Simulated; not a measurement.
Basis-set extrapolation for C$_{2}$H$_{5}$F$_{2}$NO, SMILES `COC(N)(F)F` (PBE0-D4/def2-TZVP geometry, frozen core, the Gaussian-basis code of the program). Multiplicity 1, RHF reference.

```
                      def2-TZVPP   def2-QZVPP
                 HF  -407.024541  -407.042670
    MP2 correlation    -1.276929    -1.381833
CCSD(T) correlation    -1.346825      not run
```

Energies in hartree. Use E(X) = E(∞) + A·exp(−7.88·√X) for Hartree–Fock and E(X) = E(∞) + B·X^(−2.97) for correlation, with X = 3 and 4, and add CCSD(T) minus MP2 of the smaller set to the MP2 limit.

Task: What is the CCSD(T) energy at the basis-set limit?

Result: HF limit: -407.042670 + (-0.018129) × 0.13774 = -407.04517. MP2 limit: -1.381833 + (-0.104904) × 0.74074 = -1.45954. Higher-order term: -1.346825 − (-1.276929) = -0.06990. Total: -408.57461 hartree, 533.6 kJ/mol below CCSD(T)/def2-TZVPP.

Wall times of runs on this molecule (11 atoms): PBE0-D4/def2-TZVPP single point, 2.9 s; CCSD(T)/def2-TZVPP single point, 2.9 min. They ran on 4 threads of Intel Xeon Platinum 8259CL. The hosts were shared, so the times are rough. The program was a development build.
